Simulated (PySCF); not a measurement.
Two structures of CH₅NO₂S, singlet, reached by relaxing down either side of one saddle point (PBE0-D4/def2-TZVP). Energies are electronic, without zero-point energy. Computed with PySCF 2.14 with density fitting (its default auxiliary sets; JK sets also for MP2 and CCSD(T)) (basis: def2-TZVPP and def2-QZVPP); correlated methods freeze the cores. Extrapolation: Hartree–Fock as exp(−7.88 √X), correlation as X^−2.97. First:

```tsv
atom	x (Å)	y (Å)	z (Å)
H1	-1.0399	0.4022	0.5288
O2	-0.1895	0.4792	1.0457
C3	0.7915	0.0643	0.2658
S4	2.3802	0.1504	1.0290
N5	0.5977	-0.3566	-0.9188
H6	-1.2302	-0.1875	-1.2123
O7	-2.0646	0.1073	-0.7802
H8	1.9391	0.6608	2.1884
H9	1.4491	-0.6312	-1.3914
H10	-2.6444	-0.6572	-0.7531
```

Second:

```
10
angstrom
H -1.7741 0.2105 0.0701
O -0.2162 0.2874 1.1648
C 0.7404 0.0987 0.4397
S 2.4234 0.1502 1.0515
N 0.6597 -0.1717 -0.8712
H -0.2696 -0.2054 -1.2819
O -2.1720 0.0653 -0.8069
H 2.0314 0.4526 2.2964
H 1.4797 -0.2817 -1.4380
H -2.8514 -0.5999 -0.6819
```

(1) Which bonds change from the first to the second?

(2) Give the saddle point's structure and its height above each. (To be estimated.)

The T1 diagnostic stays at or below 0.015.

## Answers

(1) CH₃NOS ([NH][C]([OH])[SH]) + H₂O → CH₃NOS ([NH2][C]([O])[SH]) + H₂O; bonds formed: H1–O7, N5–H6; bonds broken: H1–O2, H6–O7.

(2) By the calculation: 0.499 eV above the first and 1.014 eV above the second (CCSD(T) at an estimated basis limit (MP2 extrapolated from triple and quadruple zeta, plus CCSD(T) − MP2 in triple zeta)).
| atom | x (Å) | y (Å) | z (Å) |
| --- | --- | --- | --- |
| H1 | -1.2608 | 0.2941 | 0.3390 |
| O2 | -0.2955 | 0.4226 | 1.0533 |
| C3 | 0.6810 | 0.1020 | 0.2957 |
| S4 | 2.3100 | 0.1734 | 0.9739 |
| N5 | 0.4932 | -0.2689 | -0.9363 |
| H6 | -0.8292 | -0.1997 | -1.1152 |
| O7 | -1.8785 | 0.0741 | -0.6909 |
| H8 | 1.9006 | 0.6053 | 2.1759 |
| H9 | 1.3081 | -0.4933 | -1.4844 |
| H10 | -2.4288 | -0.7096 | -0.6111 |

Labels in which every atom is bracketed show which atoms are joined, not bond orders.

For scale, one of the runs: CCSD(T)/def2-TZVPP, 236 basis functions, launched by `OMP_NUM_THREADS=4 python run.py`. Time: 20 min of wall clock on 4 CPU threads of an Arm Neoverse V2; the host was shared. Peak host memory: 5.2 GiB.
